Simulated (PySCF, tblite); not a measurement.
# C3H4Se: metal-cation adducts, part 2 of 3

tblite 0.8.0 and PySCF 2.14.0. Atoms count from 0. Earlier steps stand in the parts before.

## Step 13: Optimising the geometry at PBE0-D3(BJ)/def2-SVP

This step treats C3H4AgSe+, `C=CC=[Se].[Ag+]`.

What the job is given:

```
{"job": {"xc": "PBE0", "basis": "def2-SVP", "d3": "d3bj", "grid": 1, "kind": "geom"}, "charge": 1, "multiplicity": 1}
C     -1.179029    -0.116896     0.554953
C     -0.238516     0.132554    -0.375513
C      1.141252    -0.192798    -0.167869
Se     2.516745     0.423045    -1.228214
H     -2.203547     0.185747     0.413783
H     -0.940898    -0.599766     1.490477
H     -0.496789     0.668089    -1.287719
H      1.397681    -0.581975     0.820388
Ag     1.453437    -1.694202    -1.988102
```

What it wrote:

```text
step   0  E = -2664.14023246  max force = 0.017594
step   1  E = -2664.14450993  max force = 0.005865
step   2  E = -2664.14782602  max force = 0.007260
step   3  E = -2664.14899696  max force = 0.012778
step   4  E = -2664.15222590  max force = 0.008318
step   5  E = -2664.15649282  max force = 0.021375
step   6  E = -2664.16050151  max force = 0.011995
step   7  E = -2664.16347165  max force = 0.009950
step   8  E = -2664.16469133  max force = 0.016150
step   9  E = -2664.16520721  max force = 0.008819
step  10  E = -2664.16643176  max force = 0.008060
step  11  E = -2664.16723486  max force = 0.004061
step  12  E = -2664.16759276  max force = 0.000912
step  13  E = -2664.16765168  max force = 0.001318
step  14  E = -2664.16766190  max force = 0.000852
step  15  E = -2664.16714222  max force = 0.006501
step  16  E = -2664.16751173  max force = 0.003942
step  17  E = -2664.16743885  max force = 0.004417
step  18  E = -2664.16755241  max force = 0.003040
step  19  E = -2664.16763803  max force = 0.000429
step  20  E = -2664.16761673  max force = 0.001773
step  21  E = -2664.16761245  max force = 0.001198
step  22  E = -2664.16761910  max force = 0.001021
step  23  E = -2664.16762371  max force = 0.000794
step  24  E = -2664.16762715  max force = 0.000442
step  25  E = -2664.16762886  max force = 0.000391
step  26  E = -2664.16763033  max force = 0.000438
step  27  E = -2664.16763184  max force = 0.000479
step  28  E = -2664.16763310  max force = 0.000508
step  29  E = -2664.16763373  max force = 0.000530
step  30  E = -2664.16763356  max force = 0.000551
step  31  E = -2664.16763341  max force = 0.000557
optimisation converged
```

It took 4.6 min on 1 thread of Arm Neoverse V1, shared host; peak memory 0.59 GiB.

Along the way: (the energy doesn't fall at every step)

| step | energy from step 0 (eV) | largest force component (eV/Å) |
| --- | --- | --- |
| 0 | 0.0000 | 0.9047 |
| 1 | -0.1164 | 0.3016 |
| 2 | -0.2066 | 0.3733 |
| 3 | -0.2385 | 0.6571 |
| 4 | -0.3264 | 0.4277 |
| 5 | -0.4425 | 1.0991 |
| 6 | -0.5515 | 0.6168 |
| 7 | -0.6324 | 0.5116 |
| 8 | -0.6656 | 0.8305 |
| 9 | -0.6796 | 0.4535 |
| 10 | -0.7129 | 0.4145 |
| 11 | -0.7348 | 0.2088 |
| 12 | -0.7445 | 0.0469 |
| 13 | -0.7461 | 0.0678 |
| 14 | -0.7464 | 0.0438 |
| 15 | -0.7323 | 0.3343 |
| 16 | -0.7423 | 0.2027 |
| 17 | -0.7403 | 0.2271 |
| 18 | -0.7434 | 0.1563 |
| 19 | -0.7457 | 0.0221 |
| 20 | -0.7452 | 0.0912 |
| 21 | -0.7450 | 0.0616 |
| 22 | -0.7452 | 0.0525 |
| 23 | -0.7454 | 0.0408 |
| 24 | -0.7454 | 0.0227 |
| 25 | -0.7455 | 0.0201 |
| 26 | -0.7455 | 0.0225 |
| 27 | -0.7456 | 0.0246 |
| 28 | -0.7456 | 0.0261 |
| 29 | -0.7456 | 0.0273 |
| 30 | -0.7456 | 0.0283 |
| 31 | -0.7456 | 0.0286 |

Distances of close pairs at the start and the end, largest changes first:

| bond | before (Å) | after (Å) | change (Å) |
| --- | --- | --- | --- |
| C2–Ag8 | 2.380 | 3.418 | +1.038 |
| C2–Se3 | 1.843 | 1.783 | -0.060 |
| Se3–Ag8 | 2.488 | 2.520 | +0.032 |
| C0–H4 | 1.078 | 1.093 | +0.016 |
| C0–H5 | 1.079 | 1.094 | +0.015 |
| C1–C2 | 1.433 | 1.422 | -0.011 |
| C0–C1 | 1.346 | 1.354 | +0.007 |
| C1–H6 | 1.089 | 1.096 | +0.007 |

The next job starts from the end point, and lists it.

| at the end point | value |
| --- | --- |
| point group (found at 0.08 Å tolerance) | Cs |
| rotational constants (GHz, main isotopes) | 2.396, 1.020, 0.716 |

## Step 14: Single point (C3H4AgSe+): B3LYP-D3(BJ)/def2-TZVP

Geometry: PBE0-D3(BJ)/def2-SVP.

What the job is given:

```
{"job": {"kind": "sp", "xc": "B3LYP", "basis": "def2-TZVP", "d3": "d3bj", "grid": 2}, "charge": 1, "multiplicity": 1}
C     -1.232561     0.327192     0.476937
C     -0.233737    -0.121423    -0.319134
C      1.070833    -0.344194     0.201532
Se     2.539269    -0.928323    -0.624429
H     -2.237693     0.499383     0.082318
H     -1.068660     0.532423     1.539376
H     -0.422150    -0.319755    -1.380334
H      1.223036    -0.134462     1.269690
Ag     1.794337    -1.278099    -3.006179
```

What it wrote:

```text
coarse grid: 40968 points
cycle   1  E = -2661.8822828458  dE = -7.728e+00  |g| = 3.768e+00  |ddm| = 7.864e+00
cycle   2  E = -2619.7815717493  dE =  4.210e+01  |g| = 8.463e+00  |ddm| = 2.722e+01
cycle   3  E = -2662.6450802293  dE = -4.286e+01  |g| = 2.224e+00  |ddm| = 2.673e+01
cycle   4  E = -2661.3471630921  dE =  1.298e+00  |g| = 3.051e+00  |ddm| = 5.633e+00
cycle   5  E = -2664.6366800366  dE = -3.290e+00  |g| = 1.302e+00  |ddm| = 2.865e+00
cycle   6  E = -2665.1008075397  dE = -4.641e-01  |g| = 4.345e-01  |ddm| = 1.622e+00
cycle   7  E = -2665.1171687262  dE = -1.636e-02  |g| = 3.789e-01  |ddm| = 6.199e-01
cycle   8  E = -2665.1569463598  dE = -3.978e-02  |g| = 7.588e-02  |ddm| = 2.654e-01
cycle   9  E = -2665.1580531120  dE = -1.107e-03  |g| = 2.683e-02  |ddm| = 5.960e-02
cycle  10  E = -2665.1582819712  dE = -2.289e-04  |g| = 9.108e-03  |ddm| = 3.060e-02
cycle  11  E = -2665.1582989003  dE = -1.693e-05  |g| = 6.160e-03  |ddm| = 1.638e-02
cycle  12  E = -2665.1583077104  dE = -8.810e-06  |g| = 9.372e-04  |ddm| = 4.427e-03
final grid: 82632 points
cycle  13  E = -2665.1583852821  dE =  8.253e-07  |g| = 1.978e-03  |ddm| = 6.327e-03
cycle  14  E = -2665.1583798896  dE =  5.392e-06  |g| = 4.677e-03  |ddm| = 7.275e-03
cycle  15  E = -2665.1583865216  dE = -6.632e-06  |g| = 4.513e-04  |ddm| = 4.711e-03
cycle  16  E = -2665.1583865739  dE = -5.225e-08  |g| = 9.826e-05  |ddm| = 4.734e-04
cycle  17  E = -2665.1583865770  dE = -3.121e-09  |g| = 2.081e-05  |ddm| = 1.104e-04
converged SCF energy = -2665.1583865770
```

Wall time 17 s (1 thread of Arm Neoverse V1, shared host); peak memory 0.73 GiB.

## Step 15: Optimising the geometry with GFN2-xTB

This step treats C₃H₄KSe+, `C=CC=[Se].[K+]`.

What the job is given:

```
{"job": {"kind": "relax", "xc": "GFN2-xTB", "basis": "xTB"}, "charge": 1, "multiplicity": 1}
C     -1.151900    -0.145500     0.518700
C     -0.236700     0.270600    -0.373400
C      1.184200    -0.082100    -0.189600
Se     2.457800     0.424700    -1.310600
H     -2.223800     0.119800     0.402900
H     -0.919500    -0.746200     1.389800
H     -0.494700     0.872800    -1.233700
H      1.423700    -0.673400     0.695600
K     -1.290600     1.971200     2.497000
```

What it wrote:

```text
step      E/eV     max force
  0    -310.26828    1.692
  1    -310.32495    0.542
  2    -310.34058    0.422
  3    -310.36037    0.275
  4    -310.36515    0.234
  5    -310.37324    0.221
  6    -310.37679    0.197
  7    -310.37902    0.181
  8    -310.38166    0.166
  9    -310.38543    0.246
 10    -310.39000    0.266
 11    -310.39427    0.203
 12    -310.39800    0.145
 13    -310.40259    0.198
 14    -310.41344    0.286
 15    -310.38906    0.674
 16    -310.43349    0.377
 17    -310.39448    1.028
 18    -310.45045    0.317
 19    -310.45710    0.277
 20    -310.47718    0.189
 21    -310.47988    0.186
 22    -310.49068    0.196
 23    -310.49466    0.204
 24    -310.49865    0.180
 25    -310.50119    0.131
 26    -310.50333    0.107
 27    -310.50452    0.089
 28    -310.50520    0.080
 29    -310.50553    0.045
 30    -310.50575    0.050
 31    -310.50597    0.055
 32    -310.50624    0.052
 33    -310.50657    0.061
 34    -310.50705    0.060
 35    -310.50793    0.070
 36    -310.50961    0.126
 37    -310.51250    0.183
 38    -310.51616    0.195
 39    -310.51937    0.193
 40    -310.52398    0.199
 41    -310.52817    0.230
 42    -310.53288    0.248
 43    -310.53665    0.440
 44    -310.54243    0.332
 45    -310.55520    0.297
 46    -310.57048    0.484
 47    -310.58790    0.569
 48    -310.58326    1.190
 49    -310.61942    0.527
 50    -310.63534    0.168
 51    -310.64297    0.240
 52    -310.64978    0.321
 53    -310.65493    0.355
 54    -310.66045    0.279
 55    -310.66742    0.226
 56    -310.67845    0.231
 57    -310.68903    0.220
 58    -310.69779    0.276
 59    -310.70204    0.178
 60    -310.70477    0.206
 61    -310.71018    0.269
 62    -310.72015    0.282
 63    -310.73315    0.434
 64    -310.75066    0.497
 65    -310.77152    0.633
 66    -310.79245    0.427
 67    -310.80748    0.749
 68    -310.83111    0.777
 69    -310.84834    0.452
 70    -310.86299    0.503
 71    -310.88018    0.355
 72    -310.89330    0.508
 73    -310.89699    0.580
 74    -310.90305    0.664
 75    -310.91134    0.323
 76    -310.91463    0.227
 77    -310.91870    0.227
 78    -310.92684    0.347
 79    -310.93098    0.305
 80    -310.93490    0.163
 81    -310.93716    0.187
 82    -310.93921    0.211
 83    -310.94206    0.140
 84    -310.94353    0.135
 85    -310.94553    0.126
 86    -310.94803    0.185
 87    -310.95288    0.275
 88    -310.95743    0.368
 89    -310.96210    0.270
 90    -310.96533    0.173
 91    -310.96647    0.073
 92    -310.96727    0.075
 93    -310.96767    0.044
 94    -310.96787    0.029
 95    -310.96804    0.035
 96    -310.96821    0.037
 97    -310.96834    0.036
 98    -310.96845    0.037
 99    -310.96855    0.040
100    -310.96869    0.055
101    -310.96889    0.062
102    -310.96916    0.053
103    -310.96941    0.051
104    -310.96954    0.025
105    -310.96958    0.017
106    -310.96960    0.016
107    -310.96964    0.014
108    -310.96967    0.014
109    -310.96969    0.009
```

Step by step: (not every step is listed)

| step | energy from step 0 (eV) | largest force (eV/Å) |
| --- | --- | --- |
| 0 | 0.0000 | 1.6922 |
| 1 | -0.0567 | 0.5422 |
| 2 | -0.0723 | 0.4221 |
| 3 | -0.0921 | 0.2745 |
| 4 | -0.0969 | 0.2340 |
| 5 | -0.1050 | 0.2206 |
| 6 | -0.1085 | 0.1973 |
| 7 | -0.1107 | 0.1806 |
| 8 | -0.1134 | 0.1664 |
| 17 | -0.1262 | 1.0285 |
| 26 | -0.2351 | 0.1072 |
| 35 | -0.2396 | 0.0697 |
| 44 | -0.2742 | 0.3317 |
| 53 | -0.3866 | 0.3547 |
| 62 | -0.4519 | 0.2825 |
| 71 | -0.6119 | 0.3548 |
| 80 | -0.6666 | 0.1626 |
| 89 | -0.6938 | 0.2703 |
| 98 | -0.7002 | 0.0374 |
| 104 | -0.7013 | 0.0246 |
| 105 | -0.7013 | 0.0168 |
| 106 | -0.7013 | 0.0156 |
| 107 | -0.7014 | 0.0140 |
| 108 | -0.7014 | 0.0142 |
| 109 | -0.7014 | 0.0087 |

Distances of close pairs at the start and the end, largest changes first:

| bond | before (Å) | after (Å) | change (Å) |
| --- | --- | --- | --- |
| H5–K8 | 2.958 | 6.647 | +3.690 |
| H4–K8 | 2.947 | 5.988 | +3.041 |
| C0–K8 | 2.901 | 5.736 | +2.835 |
| Se3–K8 | 5.562 | 3.888 | -1.674 |
| C1–C2 | 1.476 | 1.419 | -0.056 |
| C0–H4 | 1.110 | 1.077 | -0.034 |
| C1–H6 | 1.081 | 1.090 | +0.009 |
| C0–H5 | 1.083 | 1.078 | -0.005 |

The final coordinates are the input of the step that follows.

## Step 16: Harmonic vibrations with GFN2-xTB

What the job is given:

```
{"job": {"kind": "ir", "xc": "GFN2-xTB", "basis": "xTB"}, "charge": 1, "multiplicity": 1}
C     -1.332349    -0.866647    -0.110864
C     -0.462883     0.098458     0.220893
C      0.942501    -0.092401     0.174399
Se     2.195089     1.088328     0.573611
H     -2.396841    -0.709181    -0.075797
H     -0.996912    -1.840767    -0.428474
H     -0.822206     1.077310     0.537936
H      1.283723    -1.073695    -0.144654
K      0.338332     4.330568     1.649727
```

What it wrote:

```text
mode    cm-1     km/mol
  1      40.8      3.84
  2     102.7      5.43
  3     106.6     11.28
  4     134.8      0.03
  5     254.4      0.73
  6     385.6      0.31
  7     572.1     11.92
  8     774.6      8.10
  9     802.3      0.53
 10     909.7      6.50
 11     976.3     32.92
 12     980.0      9.28
 13    1193.8     23.63
 14    1208.9      8.47
 15    1286.9      2.44
 16    1383.9     55.33
 17    1586.7     67.02
 18    2949.8     15.98
 19    2989.9      0.12
 20    3101.9      7.71
 21    3139.8      1.05
ZPE 148.823  H(298)-E 170.051  G(298)-E 60.362 kJ/mol  S 367.90 J/(mol K)
```

Which atoms move in the most intense modes:

| cm⁻¹ | km/mol | atoms |
| --- | --- | --- |
| 107 | 11.3 | K8 71 %, Se3 27 % |
| 572 | 11.9 | H4 36 %, H5 27 %, H7 17 %, C1 15 % |
| 976 | 32.9 | H6 51 %, H5 36 % |
| 980 | 9.3 | H4 25 %, H5 18 %, C2 17 %, H7 16 % |
| 1194 | 23.6 | H6 43 %, C2 41 %, C1 12 % |
| 1384 | 55.3 | H4 40 %, H5 31 %, C1 15 % |
| 1587 | 67.0 | C1 47 %, C0 42 % |
| 2950 | 16.0 | H6 92 % |

## Step 17: Geometry optimisation at PBE0-D3(BJ)/def2-SVP

This step treats C3H4KSe+, `C=CC=[Se].[K+]`.

Settings changed since step 16:

```diff
@@ -1,2 +1,2 @@
-{"job": {"kind": "ir", "xc": "GFN2-xTB", "basis": "xTB"}, "charge": 1, "multiplicity": 1}
+{"job": {"xc": "PBE0", "basis": "def2-SVP", "d3": "d3bj", "grid": 1, "kind": "geom"}, "charge": 1, "multiplicity": 1}
 C     -1.332349    -0.866647    -0.110864
```

What it wrote:

```text
step   0  E = -3116.95229654  max force = 0.011617
step   1  E = -3116.95448801  max force = 0.003115
step   2  E = -3116.95633214  max force = 0.007296
step   3  E = -3116.95601012  max force = 0.004994
step   4  E = -3116.95625491  max force = 0.001077
step   5  E = -3116.95640961  max force = 0.001046
step   6  E = -3116.95659171  max force = 0.001290
step   7  E = -3116.95657787  max force = 0.001032
step   8  E = -3116.95646692  max force = 0.000712
step   9  E = -3116.95639529  max force = 0.001026
step  10  E = -3116.95642011  max force = 0.000791
step  11  E = -3116.95645352  max force = 0.000524
step  12  E = -3116.95647243  max force = 0.000507
step  13  E = -3116.95648523  max force = 0.000440
step  14  E = -3116.95647839  max force = 0.000537
step  15  E = -3116.95647289  max force = 0.000506
step  16  E = -3116.95647155  max force = 0.000513
step  17  E = -3116.95646901  max force = 0.000509
step  18  E = -3116.95646827  max force = 0.000515
step  19  E = -3116.95646775  max force = 0.000521
step  20  E = -3116.95646764  max force = 0.000524
step  21  E = -3116.95646751  max force = 0.000525
step  22  E = -3116.95646740  max force = 0.000528
step  23  E = -3116.95646731  max force = 0.000530
step  24  E = -3116.95646721  max force = 0.000532
step  25  E = -3116.95646713  max force = 0.000533
step  26  E = -3116.95646703  max force = 0.000534
step  27  E = -3116.95646696  max force = 0.000536
step  28  E = -3116.95646684  max force = 0.000537
step  29  E = -3116.95646676  max force = 0.000538
step  30  E = -3116.95646664  max force = 0.000539
step  31  E = -3116.95646657  max force = 0.000540
step  32  E = -3116.95646645  max force = 0.000541
step  33  E = -3116.95646637  max force = 0.000543
step  34  E = -3116.95646626  max force = 0.000543
step  35  E = -3116.95646618  max force = 0.000545
step  36  E = -3116.95646607  max force = 0.000545
step  37  E = -3116.95646599  max force = 0.000547
step  38  E = -3116.95646587  max force = 0.000548
step  39  E = -3116.95646579  max force = 0.000549
step  40  E = -3116.95646567  max force = 0.000550
step  41  E = -3116.95646559  max force = 0.000551
step  42  E = -3116.95646548  max force = 0.000551
step  43  E = -3116.95646540  max force = 0.000553
step  44  E = -3116.95646527  max force = 0.000554
step  45  E = -3116.95646519  max force = 0.000555
optimisation not converged
```

It took 4.4 min on 1 thread of Arm Neoverse V1, shared host; peak memory 0.51 GiB.

Along the way: (not every step is listed) (the energy doesn't fall at every step)

| step | energy from step 0 (eV) | largest force component (eV/Å) |
| --- | --- | --- |
| 0 | 0.0000 | 0.5974 |
| 1 | -0.0596 | 0.1602 |
| 2 | -0.1098 | 0.3752 |
| 3 | -0.1011 | 0.2568 |
| 4 | -0.1077 | 0.0554 |
| 5 | -0.1119 | 0.0538 |
| 6 | -0.1169 | 0.0663 |
| 7 | -0.1165 | 0.0531 |
| 8 | -0.1135 | 0.0366 |
| 11 | -0.1131 | 0.0269 |
| 14 | -0.1138 | 0.0276 |
| 17 | -0.1135 | 0.0262 |
| 20 | -0.1135 | 0.0269 |
| 23 | -0.1135 | 0.0273 |
| 26 | -0.1135 | 0.0275 |
| 29 | -0.1135 | 0.0277 |
| 32 | -0.1135 | 0.0278 |
| 35 | -0.1135 | 0.0280 |
| 38 | -0.1135 | 0.0282 |
| 40 | -0.1134 | 0.0283 |
| 41 | -0.1134 | 0.0283 |
| 42 | -0.1134 | 0.0283 |
| 43 | -0.1134 | 0.0284 |
| 44 | -0.1134 | 0.0285 |
| 45 | -0.1134 | 0.0285 |

Distances of close pairs at the start and the end, largest changes first:

| bond | before (Å) | after (Å) | change (Å) |
| --- | --- | --- | --- |
| Se3–K8 | 3.888 | 3.261 | -0.627 |
| C0–H5 | 1.078 | 1.095 | +0.017 |
| C0–H4 | 1.077 | 1.093 | +0.016 |
| C2–H7 | 1.087 | 1.099 | +0.012 |
| C1–C2 | 1.419 | 1.430 | +0.011 |
| C0–C1 | 1.341 | 1.350 | +0.010 |
| C2–Se3 | 1.767 | 1.773 | +0.006 |
| C1–H6 | 1.090 | 1.095 | +0.005 |

The next job starts from the end point, and lists it.

The optimisation stopped before it met its thresholds, so this geometry is not quite a stationary point, and what follows inherits that.

| at the end point | value |
| --- | --- |
| point group (found at 0.08 Å tolerance) | Cs |
| rotational constants (GHz, main isotopes) | 3.076, 0.979, 0.742 |

## Step 18: Single point (C3H4KSe+): B3LYP-D3(BJ)/def2-TZVP

Geometry: PBE0-D3(BJ)/def2-SVP.

What the job is given:

```
{"job": {"kind": "sp", "xc": "B3LYP", "basis": "def2-TZVP", "d3": "d3bj", "grid": 2}, "charge": 1, "multiplicity": 1}
C     -1.337998    -0.925273    -0.239492
C     -0.589517     0.109464     0.199324
C      0.836283     0.018689     0.256324
Se     1.987190     1.252276     0.802747
H     -2.428142    -0.866671    -0.285968
H     -0.873218    -1.861290    -0.565509
H     -1.062454     1.042038     0.523562
H      1.274936    -0.932446    -0.077277
K      0.939342     4.178853     1.789051
```

What it wrote:

```text
coarse grid: 40000 points
cycle   1  E = -3118.0951412682  dE = -3.829e-01  |g| = 3.502e-01  |ddm| = 2.454e+00
cycle   2  E = -3118.0991229855  dE = -3.982e-03  |g| = 2.720e-01  |ddm| = 5.350e-01
cycle   3  E = -3118.1101355637  dE = -1.101e-02  |g| = 1.239e-01  |ddm| = 2.659e-01
cycle   4  E = -3118.1137591142  dE = -3.624e-03  |g| = 3.156e-02  |ddm| = 9.761e-02
cycle   5  E = -3118.1139623534  dE = -2.032e-04  |g| = 1.611e-02  |ddm| = 4.087e-02
cycle   6  E = -3118.1140471422  dE = -8.479e-05  |g| = 4.621e-03  |ddm| = 1.963e-02
cycle   7  E = -3118.1140536120  dE = -6.470e-06  |g| = 8.262e-04  |ddm| = 4.582e-03
final grid: 80864 points
cycle   8  E = -3118.1139095602  dE =  9.086e-08  |g| = 1.450e-03  |ddm| = 4.197e-03
cycle   9  E = -3118.1139078249  dE =  1.735e-06  |g| = 2.861e-03  |ddm| = 2.830e-03
cycle  10  E = -3118.1139100980  dE = -2.273e-06  |g| = 2.618e-04  |ddm| = 2.090e-03
cycle  11  E = -3118.1139101185  dE = -2.046e-08  |g| = 5.113e-05  |ddm| = 2.842e-04
cycle  12  E = -3118.1139101191  dE = -6.030e-10  |g| = 2.158e-05  |ddm| = 5.160e-05
converged SCF energy = -3118.1139101191
```

Run time: 11 s. Hardware: 1 thread of Arm Neoverse V1, shared host; peak memory 0.69 GiB.

## Step 19: Single point (K+): B3LYP-D3(BJ)/def2-TZVP

Geometry: atom.

What the job is given:

```
{"job": {"kind": "sp", "xc": "B3LYP", "basis": "def2-TZVP", "d3": "d3bj", "grid": 2}, "charge": 1, "multiplicity": 1}
K      0.000000     0.000000     0.000000
```

What it wrote:

```text
coarse grid: 2416 points
cycle   1  E = -599.7631587494  dE =  1.261e-01  |g| = 4.571e-02  |ddm| = 8.374e-01
cycle   2  E = -599.7636000307  dE = -4.413e-04  |g| = 2.581e-02  |ddm| = 8.133e-02
cycle   3  E = -599.7637394635  dE = -1.394e-04  |g| = 3.522e-04  |ddm| = 3.105e-02
cycle   4  E = -599.7637395020  dE = -3.851e-08  |g| = 2.157e-05  |ddm| = 6.052e-04
final grid: 12680 points
cycle   5  E = -599.7602558722  dE = -1.156e-07  |g| = 4.209e-04  |ddm| = 1.554e-03
cycle   6  E = -599.7602558990  dE = -2.680e-08  |g| = 2.323e-04  |ddm| = 7.859e-04
cycle   7  E = -599.7602559104  dE = -1.133e-08  |g| = 9.550e-07  |ddm| = 2.779e-04
cycle   8  E = -599.7602559104  dE =  0.000e+00  |g| = 1.064e-08  |ddm| = 1.206e-06
converged SCF energy = -599.7602559104
```

It took 0.14 s on 1 thread of Arm Neoverse V1, shared host.

[end of part 2 of 3]
